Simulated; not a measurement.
System: CH$_{8}$ClNSi$_{2}$, net charge 0, singlet state. 
Coordinates optimised at B3LYP-D3(BJ)/def2-TZVP:
SMILES: C[SiH](Cl)N[SiH3]
```xyz
13

Si     0.6194     0.4621    -0.5705
C      1.5142    -1.1142    -0.9724
Cl     1.2633     1.0615     1.3231
N     -1.0862     0.2670    -0.6236
Si    -2.0752    -0.9955     0.0393
H      0.9671     1.5715    -1.4799
H      1.2335    -1.4690    -1.9662
H      2.5924    -0.9485    -0.9526
H      1.2811    -1.8954    -0.2481
H     -1.5857     1.1041    -0.8959
H     -2.8239    -0.5511     1.2391
H     -1.1775    -2.1096     0.4098
H     -3.0628    -1.4643    -0.9619
```


Wanted: enthalpy of formation at 298 K (from the atomisation energy, B3LYP-D3(BJ)/def2-TZVP harmonic zero-point and thermal terms from the program, and the atoms' enthalpies of formation in the G2/97 table, which holds older values for B and Si; no spin-orbit terms, and no core term in the frozen-core levels), in kcal/mol. Valence correlation only, unless marked. UHF or UKS for open shells. Spin-orbit coupling is left out. Non-relativistic. The coupled-cluster limit lacks core correlation, which all-electron functionals hold. CBS(X,Y): correlation extrapolated as X^-3; Hartree-Fock from the larger set.

```csv
level,program,enthalpy of formation at 298 K (kcal/mol)
PBE0-D4/def2-TZVP,unnamed code + dftd4,-72.2
B2PLYP-D3(BJ)/def2-TZVPD,unnamed code + dftd3,-68.9
RPA@PBE/cc-pV(T+d)Z,unnamed code,-11.2
"RI-MP2/CBS(aug-cc-pV(T+d)Z,aug-cc-pV(Q+d)Z)",unnamed code,-90.4
SCS-MP2/cc-pV(Q+d)Z,unnamed code,-84.2
CCSD/6-31G*,unnamed code,53.2
"CCSD(T)/CBS(cc-pV(T+d)Z,cc-pV(Q+d)Z)",unnamed code,-83.1
```
